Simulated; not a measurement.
Input for the program: U-PBE/def2-TZVPP on Na2, a point of a bond scan (R = 3.361 Å).

Input:
```yaml
crystal:
  periodic: [false, false, false]
  atoms:
    - {symbol: Na, position_ang: [-0.00000000, -0.00000000, -1.52777963]}
    - {symbol: Na, position_ang: [0.00000000, 0.00000000, 1.83333556]}
basis:
  gaussian:
    orbitals: def2-TZVPP
hamiltonian:
  xc: {name: PBE}
magnetization: {spin_polarized: true, initial_magnetization: 0}
```

Problem. What total energy does the run end on?

Solution. -324.3481 hartree.
